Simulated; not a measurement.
Reaction (substitution at a C–N bond): `CNC(O)(F)F` + HCl → `OC(F)(F)Cl` + CH₃NH₂

Computed with an electronic-structure code on PBE0-D4/def2-TZVP structures; ΔE is electronic, products minus reactants. CCSD(T)/CBS is the MP2 limit (def2-TZVPP, def2-QZVPP) plus CCSD(T) − MP2 in def2-TZVPP, frozen cores. This one scheme is used for every species. DFT in def2-TZVPP. One conformer a species, not always the lowest.

`CNC(O)(F)F`:

Z-matrix (Å, degrees):
```
C
N 1 1.454
H 1 1.096 2 113.4
H 1 1.090 2 108.4 3 121.0
H 1 1.089 2 109.4 3 -121.5
C 2 1.407 1 116.4 3 59.1
H 2 1.011 1 112.1 3 -66.4
F 6 1.358 2 114.0 1 -60.6
O 6 1.358 2 112.0 1 179.4
F 6 1.359 2 108.6 1 56.1
H 9 0.963 6 107.1 2 -48.5
```

HCl:

Cartesian coordinates in Å:
```
Cl -0.491 0.210 -0.351
H 0.491 -0.210 0.351
```

`OC(F)(F)Cl`:

```xyz
6

O     0.231    0.199   -1.065
C    -0.009   -0.143    0.211
F    -1.312   -0.024    0.518
F     0.645    0.659    1.069
Cl    0.501   -1.804    0.462
H    -0.057    1.113   -1.194
```

CH₃NH₂:

Z-matrix (Å, degrees):
```
C
N 1 1.453
H 1 1.092 2 109.4
H 1 1.100 2 115.4 3 -121.6
H 1 1.092 2 109.4 3 116.8
H 2 1.012 1 110.6 3 62.6
H 2 1.012 1 110.6 3 -179.3
```

```json
{"level": "r2SCAN0-D4", "ΔE (eV)": "0.67"}
{"level": "SCS-MP2/def2-QZVPP", "ΔE (eV)": "0.65"}
```

Q: What does CCSD(T)/CBS give? (Best estimate.)

A: The calculation gave: +0.67 eV. The listed levels differ from it by 0.00, -0.02 eV.

Q: What do rigid-rotor, harmonic-oscillator terms from PBE0-D4/def2-TZVP frequencies (298.15 K, 1 bar) make of the CCSD(T)/CBS value? (Estimate.)

A: Computed: ΔZPE = +0.05 eV, ΔH = +0.71 eV, ΔS = 28 J/(mol·K), ΔG = +0.62 eV.

Largest T1 diagnostic among the species: 0.011.

From r2SCAN to r2SCAN0 (25 % exact exchange), in def2-TZVPP and without D4, ΔE moves by +0.05 eV. Leaving LDA and LC-ωPBE aside and taking each functional with its dispersion term where it has one, the values, not all of them listed here, spread over 0.16 eV, from revPBE-D4 to BHLYP-D4. LDA lies +0.15 eV from PBE without D4. The D4 term adds +0.04 eV with B3LYP and +0.02 eV with PBE0; it sums over pairs of atoms, weighted by their polarisabilities, and B3LYP, whose exchange is more repulsive, gets the larger term.

B3LYP here is the variant with VWN-RPA as its local correlation; programs differ in this.

CCSD(T)/CBS has its own doubt, a few kJ/mol and more with outer-core shells, so smaller differences from it don't rank the levels.

Wall times of runs on species here (2 to 11 atoms): CCSD(T)/def2-QZVPP single point, 0.95 s on 2 threads; PBE-D4/def2-TZVPP single point (4 runs), 0.25 to 2.9 s each on 2 to 4 threads; BHLYP-D4/def2-TZVPP single point (4 runs), 0.25 to 3.3 s each on 2 to 4 threads; r2SCAN0-D4/def2-TZVPP single point (4 runs), 0.55 to 5.5 s each on 2 to 4 threads; PBE0-D4/def2-TZVP relaxation (4 runs), 0.65 to 37 s each on 2 to 4 threads; PBE0-D4/def2-TZVP vibrational analysis (4 runs), 1.5 s to 2.6 min each on 2 to 4 threads. The processor was Arm Neoverse V1 (where recorded). Some hosts were shared with other jobs. The program was a development build.
